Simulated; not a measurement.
Wurtzite ZnSe (metastable phase) was calculated with PBE (plane waves, PAW).

Settings: plane-wave cutoff 520 eV, 12×12×6 k mesh (along the axes of the cell as run), Fermi–Dirac smearing 0.01 eV, scalar-relativistic PAW data made under PBE.

Properties against volume:

Shape and atoms are relaxed at each volume.

```tsv
V (Å³/atom)	P (GPa)	direct gap at Γ (eV)	c (Å)	a (Å)
22.630	2.53	1.354	6.562	3.991
23.102	1.20	1.272	6.604	4.019
23.573	0.01	1.192	6.647	4.047
24.045	-1.06	1.113	6.691	4.074
24.516	-2.02	1.040	6.730	4.102
```

A straight line through the gaps at Γ against ln V gives a volume deformation potential dE_g(Γ)/d ln V of -3.9 eV: the gap at Γ widens under compression.

Note: the volume lies 5 % above that of the published cell.

Spin–orbit coupling is not included.

The program is a first-principles code.
